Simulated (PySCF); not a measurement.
C4H4N, charge -1, singlet, at a GFN2-xTB geometry (in this run its highest filled SCF level lies above zero, so its values depend strongly on the basis, on diffuse functions most of all). Base run: TPSS/STO-3G run with PySCF.

Geometry (Å):
```xyz
9

N      0.0014     0.0017     1.2175
C     -0.0150     1.0692     0.3932
C      0.0159    -1.0681     0.3962
C     -0.0112     0.7003    -0.9398
C      0.0091    -0.7030    -0.9378
H     -0.0291     2.0757     0.8024
H      0.0309    -2.0734     0.8083
H     -0.0216     1.3567    -1.8040
H      0.0176    -1.3618    -1.8002
```
Charge -1, spin multiplicity 1.
All else is at PySCF's defaults.
Base energy -206.92824 Eh.

Each row names what was changed in the base input (with any setting that the change needs).

| change | ΔE vs base (eV) | outcome |
|---|---|---|
| base | 0.00 | converged |
| charge = 0; multiplicity = 4 | - | not converged |
| charge = -1; multiplicity = 5 | 11.49 | converged |
| charge = 0; multiplicity = 4; reference = restricted open-shell | - | not converged |
| charge = 1; multiplicity = 1 | - | not converged |
| charge = -1; multiplicity = 3 | - | not converged |
| charge = -2; multiplicity = 2 | - | not converged |
| charge = 0; multiplicity = 2; reference = restricted open-shell | - | not converged |
| reference = unrestricted | 0.00 | converged |
| charge = 0; multiplicity = 2 | … | converged |
| charge = -1; multiplicity = 5; reference = restricted open-shell | - | not converged |

Fill in the missing entries.


- charge = 0; multiplicity = 2, ΔE vs base (eV): -0.50

Open shells are given as the SCF converged; they aren't shown to be the lowest states, and a large step between rows can be another state.

All states are at the same geometry, so the differences are vertical. Another spin state of an ion may lie lower. Anions depend strongly on diffuse functions, and one that lies above the neutral species isn't bound at this level. A row whose <S^2> is well above S(S+1) is a mixture of spin states.
